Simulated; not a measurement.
Stretching the C1–H3 bond in C2H2 (SMILES C#C) (multiplicity 1 held, fragments rigid). Energies count from the point at 1.063 Å.
Geometry at that point (charge 0, multiplicity 1):
```xyz
4

C      0.00000     0.00000    -0.59840
C      0.00000     0.00000     0.59840
H      0.00000     0.00000    -1.66107
H      0.00000     0.00000     1.66107
```

R- and RO- levels are restricted; in cc, def2 and unpolarised 6-31G sets they are followed outwards from rest. U- levels take the lowest unrestricted solution at each point, which mixes spins at long bonds. Levels need not reach the same state.

Correlated levels freeze the cores.

Run with Gaussian orbitals. Each number belongs to the level named beside it.

Energies in kJ/mol.

```
R (Å)  U-HF/cc-pVTZ  R-B3LYP/cc-pVTZ  U-B3LYP/cc-pVTZ  U-wB97X-V/cc-pVTZ  R-SCS-MP2/cc-pVTZ  R-CCSD(T)/cc-pVTZ
-----  ------------  ---------------  ---------------  -----------------  -----------------  -----------------
0.850           130              133              133                138                135                136
0.956            24               26               26                 28                 27                 27
1.063             0                0                0                  0                  0                  0
1.169            22               18               18                 17                 19                 18
1.275            70               60               60                 59                 61                 59
1.435           163              144              144                144                146                141
1.594           265              233              233                236                237                228
1.860           377              372              372                382                377                356
2.125           423              486              478                495                489                451
2.444           444              591              541                554                585                517
2.869           451              686              572                582                654                542
3.401           453              754              584                590                665                531
```

Doubts at one or more of the structures used: a spin-contaminated determinant (U-HF/cc-pVTZ, U-B3LYP/cc-pVTZ, U-wB97X-V/cc-pVTZ); a restricted determinant that unrestricted orbitals would lower (R-B3LYP/cc-pVTZ, R-SCS-MP2/cc-pVTZ, R-CCSD(T)/cc-pVTZ); other coupled-cluster roots lie near (R-CCSD(T)/cc-pVTZ); T1 above 0.05 (R-CCSD(T)/cc-pVTZ).
